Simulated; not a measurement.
hcp Ni (model structure) was calculated with r²SCAN (PAW).

Numerical settings: plane-wave cutoff 500 eV, 36×36×18 k mesh (along the axes of the cell as run), Fermi–Dirac smearing 0.1 eV, spin-polarised with parallel moments, scalar-relativistic PAW data made under PBE.

Cell (relaxed at this level):

```xyz
2
Lattice="1.2268 -2.1248 0.0000 1.2268 2.1248 0.0000 0.0000 0.0000 4.0442" Properties=species:S:1:pos:R:3 pbc="T T T"
Ni     1.2268     0.7083     1.0111
Ni     1.2268    -0.7083     3.0332
```

Q: Give the computed magnetic moment per atom (the cell's total over its atoms).

A: 
- magnetic moment per atom (the cell's total over its atoms) = 0.72 μB

The run finds no gap.

Note: the magnetic order was assumed, not searched for or taken from measurement; the cell keeps the symmetry of its start, so it can be a saddle point.

Moments are spin moments.

It cost around 16 core-minutes (rough) of CPU time.

A model structure was made by putting elements into a prototype or built by hand; it is no filed structure, need not be a known phase, and can be a saddle point held by its symmetry.

The program is a quantum-chemistry and plane-wave code.
